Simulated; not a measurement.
Input:

Input:
```yaml
crystal:
  periodic: [false, false, false]
  atoms:
    - {symbol: C, position_ang: [0.01657952, -0.00020371, 0.01137602]}
    - {symbol: Cl, position_ang: [1.04299627, 1.03485895, 1.01313891]}
    - {symbol: Cl, position_ang: [-0.98315773, -1.02369396, 1.05133314]}
    - {symbol: Cl, position_ang: [-1.02612593, 1.00757487, -1.00217769]}
    - {symbol: Cl, position_ang: [1.03229425, -1.01911137, -1.01834076]}
basis:
  gaussian:
    orbitals: def2-TZVP
hamiltonian:
  xc: b3lyp
  dispersion: d3bj
relax: {f_tol: 0.002, max_steps: 150}
```

Problem. Which total energy does the run end on?

Solution. -1879.01525 Eh (B3LYP-D3(BJ)/def2-TZVP). The basis has 179 functions. The run takes very roughly 29 core-seconds.
